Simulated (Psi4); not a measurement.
# Si2H4 (SMILES [SiH][SiH3]) at UHF/cc-pVDZ (density fitting with cc-pvtz-jkfit, sweep point 4)

Aim: the vertical ionisation energy of Si2H4 at UHF/cc-pVDZ (density fitting with cc-pvtz-jkfit, sweep point 4), from 2 runs. 

The results are computed with Psi4 1.11.

2 further runs of the same task are left out: 2 set aside as unsound or not needed.

**1. The molecule**

The species is Si2H4 (6 atoms), meant as a triplet with charge 0. As SMILES, `[SiH][SiH3]`. Geometry: relaxed at GFN2-xTB.

Bond lengths: Si1–Si2 2.254 Å, Si1–H3 1.473 Å, Si2–H4 1.467 Å, Si2–H5 1.474 Å, Si2–H6 1.474 Å. Angles: Si1–Si2–H4 105.5°, Si1–Si2–H5 115.5°, Si1–Si2–H6 115.4°, Si2–Si1–H3 128.8°, H4–Si2–H5 107.9°, H4–Si2–H6 107.9°, H5–Si2–H6 104.3°.

**2. The energy at UHF/cc-pVDZ (density fitting with cc-pvtz-jkfit, sweep point 4)**

The input, calc.dat:

```
memory 1.6 GB

molecule molecule1 {
  0 3
  Si     0.322720    -1.575880     0.287350
  Si    -0.300130     0.523270    -0.245660
  H      1.427930    -2.017820     1.155760
  H     -1.456530     0.376070    -1.136010
  H      0.714920     1.325330    -0.951090
  H     -0.708920     1.369020     0.889660
  symmetry c1
}

set globals {
  reference    uhf
  puream       true
  scf_type     df
  df_basis_scf cc-pvtz-jkfit
  maxiter      150
}

result, w = energy("scf/cc-pVDZ", return_wfn=True)
print_variables()
```

Run with:

```
$ psi4 -n 1 calc.dat calc.out
```

calc.out:

```text
[...]
  Running in c1 symmetry.
[...]
  Nuclear repulsion =   76.540044270488778
[...]
  Multiplicity = 3
[...]
  Nalpha       = 17
  Nbeta        = 15
[...]
    Number of basis functions: 56
[...]
   @DF-UHF iter   1:  -580.07049386475592   -5.92068e-01   2.73388e-03 DIIS/ADIIS
[...]
   @DF-UHF iter   9:  -580.11499370439060   -2.64691e-08   5.00138e-07 DIIS
[...]
   @S^2 Observed:                2.012889853E+00
[...]
    Orbital Energies [Eh]
    ---------------------
    Alpha Occupied:
       1A    -68.788868     2A    -68.784290     3A     -6.143436
       4A     -6.136221     5A     -4.253849     6A     -4.251726
       7A     -4.243343     8A     -4.242341     9A     -4.241750
      10A     -4.241432    11A     -0.774586    12A     -0.671662
      13A     -0.501565    14A     -0.492385    15A     -0.459667
      16A     -0.356384    17A     -0.308331
    Alpha Virtual:
      18A      0.127647    19A      0.145249    20A      0.168347
      21A      0.192636    22A      0.215714    23A      0.343596
      24A      0.364428    25A      0.401113    26A      0.402051
[...]
  @DF-UHF Final Energy:  -580.11499370439060
   => Energetics <=
    Nuclear Repulsion Energy =             76.5400442704887780
    One-Electron Energy =                -956.4342645308042847
    Two-Electron Energy =                 299.7792265559248222
    Total Energy =                       -580.1149937043905993
  UHF NO Occupations:
  HONO-2 :   15  A 1.9943308
  HONO-1 :   16  A 1.0000000
[...]
 Multipole Moments:
 ------------------------------------------------------------------------------------
     Multipole            Electronic (a.u.)      Nuclear  (a.u.)        Total (a.u.)
 ------------------------------------------------------------------------------------
 L = 1.  Multiply by 2.5417464519 to convert [e a0] to [Debye]
 Dipole X            :          0.0833522           -0.0592217            0.0241305
 Dipole Y            :         -2.8130633            2.7590956           -0.0539676
 Dipole Z            :          0.1286399           -0.1092692            0.0193706
 Magnitude           :                                                    0.0622094
[...]
```

It took 1.1 s on 1 thread of AMD EPYC 9R45 (Zen 5), shared host; peak memory 0.25 GiB.

**3. The doublet cation**

The input, job.dat:

```
memory 1600 MB

molecule mol {
  1 2
  Si     0.322720    -1.575880     0.287350
  Si    -0.300130     0.523270    -0.245660
  H      1.427930    -2.017820     1.155760
  H     -1.456530     0.376070    -1.136010
  H      0.714920     1.325330    -0.951090
  H     -0.708920     1.369020     0.889660
  units angstrom
  symmetry c1
}

set {
  reference uhf
  puream true
  scf_type df
  df_basis_scf cc-pvtz-jkfit
  maxiter 150
}

energy("hf/cc-pVDZ")
```

Run with:

```
$ psi4 -n 1 job.dat job.out
```

job.out:

```text
[...]
  Running in c1 symmetry.
[...]
  Nuclear repulsion =   76.540044270488778
[...]
  Multiplicity = 2
[...]
  Nalpha       = 16
  Nbeta        = 15
[...]
    Number of basis functions: 56
[...]
   @DF-UHF iter   1:  -579.77517458527313   -2.96749e-01   3.59313e-03 DIIS/ADIIS
[...]
   @DF-UHF iter   9:  -579.83647802135170   -1.39727e-08   4.06540e-07 DIIS
[...]
   @S^2 Observed:                7.575656435E-01
[...]
    Orbital Energies [Eh]
    ---------------------
    Alpha Occupied:
       1A    -69.100264     2A    -68.981989     3A     -6.448532
       4A     -6.337046     5A     -4.557933     6A     -4.549915
       7A     -4.547015     8A     -4.444311     9A     -4.441713
      10A     -4.441658    11A     -0.994513    12A     -0.886200
      13A     -0.713405    14A     -0.675061    15A     -0.672216
      16A     -0.600370
    Alpha Virtual:
      17A     -0.249788    18A     -0.081198    19A     -0.053724
      20A     -0.014491    21A      0.006963    22A      0.032941
      23A      0.144191    24A      0.152372    25A      0.194101
[...]
  @DF-UHF Final Energy:  -579.83647802135170
   => Energetics <=
    Nuclear Repulsion Energy =             76.5400442704887780
    One-Electron Energy =                -948.7209513090585915
    Two-Electron Energy =                 292.3444290172180899
    Total Energy =                       -579.8364780213516951
  UHF NO Occupations:
  HONO-2 :   14  A 1.9997846
  HONO-1 :   15  A 1.9966630
[...]
 Multipole Moments:
 ------------------------------------------------------------------------------------
     Multipole            Electronic (a.u.)      Nuclear  (a.u.)        Total (a.u.)
 ------------------------------------------------------------------------------------
 L = 1.  Multiply by 2.5417464519 to convert [e a0] to [Debye]
 Dipole X            :          0.5052513           -0.0592217            0.4460296
 Dipole Y            :         -3.8692442            2.7590956           -1.1101486
 Dipole Z            :          0.4808347           -0.1092692            0.3715655
 Magnitude           :                                                    1.2527702
[...]
```

Wall time 1.2 s (1 thread of AMD EPYC 9R45 (Zen 5), shared host); peak memory 0.26 GiB.

**4. Results**

Level: UHF/cc-pVDZ (density fitting with cc-pvtz-jkfit, sweep point 4).

| quantity | value |
| --- | --- |
| triplet Si2H4: total energy | -580.11499 Eh |
| triplet Si2H4: dipole moment | 0.16 D |
| triplet Si2H4: HOMO energy (highest over α and β) | -8.39 eV |
| triplet Si2H4: LUMO energy (lowest over α and β) | 0.86 eV |
| triplet Si2H4: ⟨S²⟩ | 2.013 |
| doublet cation: total energy | -579.83648 Eh |
| doublet cation: HOMO energy (highest over α and β) | -16.34 eV |
| doublet cation: LUMO energy (lowest over α and β) | -6.80 eV |
| doublet cation: ⟨S²⟩ | 0.758 |
| vertical ionisation energy (to the doublet cation) | 7.579 eV |

In words: The vertical ionisation energy comes to 7.58 eV (731 kJ/mol).
